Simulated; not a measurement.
`COCC#N` and `COCC=N` differ in one atom or group.

PBE0-D4/def2-TZVP geometries, multiplicity 1. Each molecule was computed in one conformer, which needn't be the lowest.

```csv
property,`COCC#N`
LUMO energy (B3LYP/def2-TZVPP) / eV,-0.22
HOMO energy (PBE0/def2-TZVPP) / eV,-8.49
LUMO energy (PBE/def2-TZVPP) / eV,-1.04
size of the dipole moment (ωB97M-V/def2-TZVPP) / D,3.23
HOMO–LUMO gap (PBE/def2-TZVPP) / eV,5.79
HOMO–LUMO gap (B3LYP/def2-TZVPP) / eV,8.03
```

Task: What does the change do to each property? (Best estimate.)

Result: Computed: 
| property | `COCC=N` | shift |
| --- | --- | --- |
| LUMO energy (B3LYP/def2-TZVPP) / eV | -0.68 | -0.46 |
| HOMO energy (PBE0/def2-TZVPP) / eV | -7.39 | 1.10 |
| LUMO energy (PBE/def2-TZVPP) / eV | -1.56 | -0.52 |
| size of the dipole moment (ωB97M-V/def2-TZVPP) / D | 1.83 | -1.40 |
| HOMO–LUMO gap (PBE/def2-TZVPP) / eV | 4.30 | -1.49 |
| HOMO–LUMO gap (B3LYP/def2-TZVPP) / eV | 6.50 | -1.53 |

With PBE0 the HOMO rises by 1.10 eV and the LUMO falls by 0.47 eV, so the gap narrows by about 1.57 eV. PBE moves the HOMO by 0.97 eV and ωB97M-V by 1.14 eV. Dipoles are sizes alone; their direction can turn.

B3LYP here is the variant with VWN-RPA as its local correlation; programs differ in this.

Positive LUMOs are unbound, so they and the gaps depend on the basis.

Wall times of runs on species here (10 to 12 atoms): PBE0-D4/def2-TZVPP single point (2 runs), 2.4 to 5.5 s each on 2 to 4 threads; B97M-V/def2-TZVPP single point, 12 s on 2 threads; PBE0-D4/def2-TZVP relaxation (2 runs), 21 to 41 s each on 2 to 4 threads; PBE0-D4/def2-TZVP vibrational analysis, 5.5 min on 2 threads. The processor was Arm Neoverse V1 (where recorded). Some hosts were shared, and the program was a development build.
